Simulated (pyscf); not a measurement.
This saddle point was located with ωB97X-D3(BJ)/def2-SVP in PySCF.

```
Cr
O 1 1.5407
O 1 1.5407 2 114.57
O 1 1.6192 2 117.56 3 144.39
H 4 1.3773 1 67.42 2 108.37
H 5 1.0070 4 135.66 1 -0.04
```

Surface: singlet, charge 0. Lowest wavenumbers (cm⁻¹): 1315i, 266, 322, 402, 449.

### Question
Which two sides does it connect, and which bonds change?

### Answer
O=Cr(=O)=O (SMILES [O]=[Cr](=[O])=[O]) + H₂ (SMILES [H][H]) <-> O=CrH(=O)–OH (SMILES [O]=[CrH](=[O])[OH]), an addition across a multiple bond or ene-type step read from left to right: H–H broken and Cr–H, H–O formed. At ωB97M-D3(BJ)/def2-TZVP it lies -0.31 eV from the left side and +1.91 eV from the right (each side as separated species at their lowest minima found). On the reactant side the descent ends in an adduct with a Cr–H contact, 0.74 eV under the separated species and 0.45 eV under the saddle at ωB97X-D3(BJ)/def2-TZVP. At ωB97M-D3(BJ) the saddle lies under the separated reactants, which points to a path from their complex (located at ωB97X-D3(BJ) alone). This is the saddle that the search found; another between the same sides may lie lower.
